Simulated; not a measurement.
Candidate structures of MgSe, relaxed level by level: MgSe (P6₃mc, No. 186, 4 atoms in the cell; start mp-1018040; a measured phase of this formula has another space group); MgSe (model structure, started from the BN type, Pm-3n, No. 223, 12 atoms in the cell); MgSe (model structure, started from the BeO type, P4₂/mnm, No. 136, 8 atoms in the cell); rock-salt MgSe. Levels: LDA (plane waves, PAW), PBE (PAW), PBE-D3(BJ) (PAW), r²SCAN (plane waves, PAW), r²SCAN+rVV10 (plane waves, PAW).

### Question
Which structure has the lowest energy at each level, and how far above it lie the others?

### Answer
Lowest: LDA, rock-salt MgSe; PBE, MgSe (P6₃mc, No. 186, 4 atoms in the cell; start mp-1018040; a measured phase of this formula has another space group); PBE-D3(BJ), rock-salt MgSe; r²SCAN, MgSe (P6₃mc, No. 186, 4 atoms in the cell; start mp-1018040; a measured phase of this formula has another space group); r²SCAN+rVV10, rock-salt MgSe. Energies above the lowest of these candidates, meV/atom:

| structure | LDA | PBE | PBE-D3(BJ) | r²SCAN | r²SCAN+rVV10 |
|---|---|---|---|---|---|
| MgSe (P6₃mc, No. 186, 4 atoms in the cell; start mp-1018040; a measured phase of this formula has another space group) | 50 | 0 | 71 | 0 | 19 |
| rock-salt MgSe | 0 | 20 | 0 | 11 | 0 |
| MgSe (model structure, started from the BeO type, P4₂/mnm, No. 136, 8 atoms in the cell) | 84 | 25 | 111 | 30 | 53 |
| MgSe (model structure, started from the BN type, Pm-3n, No. 223, 12 atoms in the cell) | 160 | 78 | 214 | 106 | 147 |

The levels disagree on the lowest structure.

Rock-salt MgSe was built from the rock-salt prototype; it is a known phase.

Static-lattice energies; unlike cells have unlike k meshes, which leaves some meV/atom of uncertainty, and other structures than these can lie lower.

Note: the relaxation could not lower the start's symmetry, so the cell can be a saddle point above a distorted one.

A model structure was made by putting elements into a prototype or built by hand; it is no filed structure, need not be a known phase, and can be a saddle point held by its symmetry.

A start named mp-… is a Materials Project structure, which need not be a measured phase.
